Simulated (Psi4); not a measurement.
**N2H4 (hydrazine) at CAM-B3LYP/cc-pVTZ**

What is the energy change on altering one bond length of N2H4 (hydrazine) at CAM-B3LYP/cc-pVTZ? 

The results are computed with Psi4 1.11.

### 1 The structure to begin with

N2H4 has 6 atoms, charge 0, and is taken as a singlet. As SMILES, `NN`. Geometry: relaxed at PBE0-D4/def2-TZVP. This is one conformer, not always the lowest.

Bond lengths: N1–N2 1.415 Å, N1–H3 1.014 Å, N1–H4 1.011 Å, N2–H5 1.014 Å, N2–H6 1.011 Å. Angles: N1–N2–H5 112.7°, N1–N2–H6 108.2°, N2–N1–H3 112.7°, N2–N1–H4 108.2°, H5–N2–H6 108.3°, H3–N1–H4 108.3°.

### 2 Energy and forces at CAM-B3LYP/cc-pVTZ

calc.py reads:

```python
import psi4

psi4.set_memory('1600 MB')
psi4.set_num_threads(1)
psi4.core.set_output_file('psi4.out', False)

molecule = psi4.geometry("""
0 1
N     -0.135100    -0.701700     0.195900
N      0.447300     0.583800     0.089900
H     -1.076200    -0.737600    -0.180500
H      0.438700    -1.352200    -0.322700
H      0.103900     1.104700    -0.709700
H      0.221500     1.102900     0.927100
symmetry c1
no_reorient
no_com
""")

options = {'basis': 'cc-pVTZ', 'reference': 'rks', 'puream': True, 'e_convergence': 1e-09, 'd_convergence': 1e-08, 'scf_type': 'pk', 'dft_radial_points': 99, 'dft_spherical_points': 590}
psi4.set_options(options)

energy_value, wavefunction = psi4.gradient('CAM-B3LYP', return_wfn=True)
print('gradient / Eh bohr^-1')
print(energy_value.np.round(6))
print(f'energy = {wavefunction.energy():.10f} Eh')
```

Command:

```bash
$ python calc.py
```

psi4.out:

```text
[...]
  Running in c1 symmetry.
[...]
  Nuclear repulsion =   41.833711016275608
[...]
  Multiplicity = 1
[...]
  Nalpha       = 9
  Nbeta        = 9
[...]
    Number of basis functions: 116
[...]
   @RKS iter   1:  -111.65557146554717   -2.61712e-01   6.06524e-03 DIIS/ADIIS
[...]
   @RKS iter  10:  -111.86212437319928   -4.03588e-12   4.71092e-09 DIIS
[...]
    Orbital Energies [Eh]
    ---------------------
    Doubly Occupied:
       1A    -14.388259     2A    -14.388127     3A     -1.029315
       4A     -0.821654     5A     -0.570872     6A     -0.557749
       7A     -0.519331     8A     -0.316606     9A     -0.313598
[...]
  @RKS Final Energy:  -111.86212437319928
   => Energetics <=
    Nuclear Repulsion Energy =             41.8337110162756076
    One-Electron Energy =                -234.0180439757944839
    Two-Electron Energy =                  91.4098375342314853
    DFT Exchange-Correlation Energy =     -11.0876289479118828
    Empirical Dispersion Energy =           0.0000000000000000
    VV10 Nonlocal Energy =                  0.0000000000000000
    Total Energy =                       -111.8621243731992791
[...]
 Multipole Moments:
 ------------------------------------------------------------------------------------
     Multipole            Electronic (a.u.)      Nuclear  (a.u.)        Total (a.u.)
 ------------------------------------------------------------------------------------
 L = 1.  Multiply by 2.5417464519 to convert [e a0] to [Debye]
 Dipole X            :         -4.0759824            3.5400240           -0.5359584
 Dipole Y            :          1.5393514           -1.3369812            0.2023702
 Dipole Z            :         -3.7311976            3.2405024           -0.4906953
 Magnitude           :                                                    0.7543122
[...]
  -Total Gradient:
     Atom            X                  Y                   Z
    ------   -----------------  -----------------  -----------------
       1        0.001869539128     0.005107745163     0.001355255818
       2       -0.000682333204    -0.005555664238    -0.000274829906
       3       -0.001125108726    -0.000103213102    -0.000481611682
       4        0.000888605363    -0.000501182453    -0.000797188302
       5       -0.000412853960     0.000683220088    -0.000927687249
       6       -0.000537863568     0.000369120631     0.001126039832
[...]
```

The script printed:

```text
gradient / Eh bohr^-1
[[ 0.00187   0.005108  0.001355]
 [-0.000682 -0.005556 -0.000275]
 [-0.001125 -0.000103 -0.000482]
 [ 0.000889 -0.000501 -0.000797]
 [-0.000413  0.000683 -0.000928]
 [-0.000538  0.000369  0.001126]]
energy = -111.8621243732 Eh
```

Wall time 36 s (1 thread of AMD EPYC 9B14 (Zen 4), shared host); peak memory 0.87 GiB.

### 3 The distorted shape

input.dat reads:

```
memory 1.6 GB

molecule {
  0 1
  N     -0.307240    -0.506550     0.351480
  N      0.275160     0.778950     0.245480
  H     -1.248340    -0.542450    -0.024920
  H      0.438700    -1.352200    -0.322700
  H     -0.068240     1.299850    -0.554120
  H      0.049360     1.298050     1.082680
  units angstrom
  symmetry c1
}

set globals {
  basis                cc-pVTZ
  puream               true
  e_convergence        1e-09
  d_convergence        1e-08
  scf_type             pk
  dft_radial_points    99
  dft_spherical_points 590
}

e, wfn = gradient("cam-b3lyp", return_wfn=True)
oeprop(wfn, "MULLIKEN_CHARGES", "MAYER_INDICES", "WIBERG_LOWDIN_INDICES")
print_variables()
```

Command:

```bash
$ psi4 -i input.dat -o output.dat -n 1
```

output.dat, shortened:

```text
[...]
  Running in c1 symmetry.
[...]
  Nuclear repulsion =   40.716095706966804
[...]
  Multiplicity = 1
[...]
  Nalpha       = 9
  Nbeta        = 9
[...]
    Number of basis functions: 116
[...]
   @RKS iter   1:  -111.59935059148106   -3.35260e-01   6.09693e-03 DIIS/ADIIS
[...]
   @RKS iter  11:  -111.82033040881366   -8.17124e-12   4.49374e-09 DIIS
[...]
  @RKS Final Energy:  -111.82033040881366
   => Energetics <=
    Nuclear Repulsion Energy =             40.7160957069668044
    One-Electron Energy =                -231.8534642248045543
    Two-Electron Energy =                  90.3252341006293022
    DFT Exchange-Correlation Energy =     -11.0081959916052021
    Empirical Dispersion Energy =           0.0000000000000000
    VV10 Nonlocal Energy =                  0.0000000000000000
    Total Energy =                       -111.8203304088136605
[...]
 Multipole Moments:
 ------------------------------------------------------------------------------------
     Multipole            Electronic (a.u.)      Nuclear  (a.u.)        Total (a.u.)
 ------------------------------------------------------------------------------------
 L = 1.  Multiply by 2.5417464519 to convert [e a0] to [Debye]
 Dipole X            :          0.0944178           -0.6265380           -0.5321202
 Dipole Y            :          0.1308319            0.1298798            0.2607117
 Dipole Z            :          0.3535208           -0.8303292           -0.4768083
 Magnitude           :                                                    0.7605713
[...]
  -Total Gradient:
     Atom            X                  Y                   Z
    ------   -----------------  -----------------  -----------------
       1       -0.060563464938     0.062694320187     0.039942429476
       2        0.002755501672     0.000324607916     0.004650076909
       3       -0.004291744354     0.003153567349     0.006921505103
       4        0.063729674054    -0.068568521714    -0.050207866866
       5       -0.000710896729     0.000566992662    -0.000452562787
       6       -0.000918876045     0.001829074220    -0.000853519984
[...]
  Mulliken Charges: (a.u.)
   Center  Symbol    Alpha    Beta     Spin     Total
       1     N     3.66044  3.66044  0.00000 -0.32087
       2     N     3.63979  3.63979  0.00000 -0.27959
       3     H     0.42541  0.42541  0.00000  0.14918
[...]
```

Run time: 36 s. Hardware: 1 thread of AMD EPYC 9B14 (Zen 4), shared host; peak memory 0.86 GiB.

### 4 Outcome

At CAM-B3LYP/cc-pVTZ:

```
                                                         quantity          value
                                        first shape: total energy  -111.86212 Eh
                                       first shape: dipole moment         1.92 D
                                         first shape: HOMO energy       -8.53 eV
                                         first shape: LUMO energy        1.97 eV
                                       first shape: HOMO–LUMO gap       10.50 eV
                            first shape: largest force on an atom     0.288 eV/Å
                                    distorted shape: total energy  -111.82033 Eh
                                   distorted shape: dipole moment         1.93 D
                                     distorted shape: HOMO energy       -8.43 eV
                                     distorted shape: LUMO energy        1.41 eV
                                   distorted shape: HOMO–LUMO gap        9.84 eV
                        distorted shape: largest force on an atom     5.462 eV/Å
energy change with the N1–H4 bond stretched from 1.011 to 1.314 Å       1.137 eV
```

What this shows: With the N1–H4 bond stretched from 1.011 to 1.314 Å the energy rises by 1.14 eV (110 kJ/mol). The first shape isn't relaxed at this level, so the change isn't measured from a minimum. The largest force (first shape) is 0.29 eV/Å: the shape isn't a stationary point for this species at this level.
